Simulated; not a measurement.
Results of PBE (plane waves, PAW) for 1T (CdI2-type) TaSe2 (undistorted form, which takes a superstructure on cooling).

Settings: plane-wave cutoff 500 eV, scalar-relativistic PAW data made under PBE.

Computed at the level's own relaxed cell.

Q: What does this level give for the equilibrium volume per atom, lattice constant a and c axis length?

A: 
* **equilibrium volume per atom**: 24.52 Å³/atom
* **lattice constant a**: 3.497 Å
* **c axis length**: 6.948 Å

Note: the cell comes from a level without a dispersion term, which matters for the spacing of layers, chains or molecules; the relaxation could not lower the start's symmetry, so the cell can be a saddle point above a distorted one; the cell has widely spaced layers and the level no dispersion term, so their spacing and the moduli can rest on weak binding.

Spin–orbit coupling is not included.

Computed values are for the static lattice.

The program is a code for electronic structure.
